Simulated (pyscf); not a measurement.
Elementary routes open to methane (CH₄) + H₃C–SiH₂• in the gas phase (doublet surface):
A. methyl (CH₃•) + methylsilane (H₃C–SiH₃) (C–H broken; H–Si formed)
B. H₃C–SiH₂–CH₃ + H atom (H•) (C–H broken; C–Si formed)

Single points on ωB97X-D3(BJ)/def2-SVP structures (PySCF, gas phase).

### Question
Rank the routes by free-energy barrier at 900 K, lowest first, for ωB97M-D3(BJ)/def2-TZVP energies (ideal gas, 1 atm, RRHO with modes under 100 cm⁻¹ raised to 100, one conformer, R ln 2 for chiral ones without a mode under 150 cm⁻¹).

### Answer
A (178.9 kJ/mol), B (288.9 kJ/mol)

Route A is the fastest of these, ahead of the next by 110.0 kJ/mol. The most stable products are those of A (ΔG = +47.4 kJ/mol), so kinetics and thermodynamics agree. At 298 K A is still the fastest. Only these routes are compared; each barrier is that of the saddle found, and lower ones may exist.
